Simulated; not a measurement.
**Structure optimisation: curium, dhcp**

All numbers below come from DFT, PBE, plane waves (420 eV) with PAW, scalar-relativistic.

k-point mesh 10×10×3, Fermi-Dirac smearing 0.05 eV, starting moments 7.00 ×4 μB. The volume is held at 100.0 % of the element's usual volume; shape and atoms relax.

Starting structure:

```cif
data_structure
_symmetry_space_group_name_H-M 'P 1'
_symmetry_Int_Tables_number 1
_cell_length_a 3.4877
_cell_length_b 3.4877
_cell_length_c 11.3910
_cell_angle_alpha 90.000
_cell_angle_beta 90.000
_cell_angle_gamma 120.000
_cell_volume 120.00
loop_
_atom_site_label
_atom_site_type_symbol
_atom_site_fract_x
_atom_site_fract_y
_atom_site_fract_z
_atom_site_occupancy
Cm1 Cm 0.00000 0.00000 0.00000 1
Cm2 Cm 0.00000 0.00000 0.50000 1
Cm3 Cm 0.33333 0.66667 0.25000 1
Cm4 Cm 0.66667 0.33333 0.75000 1
```

Question: What cell and pressure does it end with?

Answer: P6_3/mmc (spin ignored) with a = 3.499 Å, c = 11.315 Å (c/a = 3.233), at 0.9 GPa.

Question: How much energy does the relaxation gain?

Answer: 0.5 meV per atom.

Question: Which magnetic state does it end in?

Answer: ferromagnetic, net 6.94 μB per atom; moments 6.79 ×2, 6.77 ×2 μB.

Open f shells have many self-consistent states, so the state found may not be the lowest.

The PBE relaxation behind this (4 atoms in its input) took 14 s on 4 threads (processor not recorded). The program was a development build.
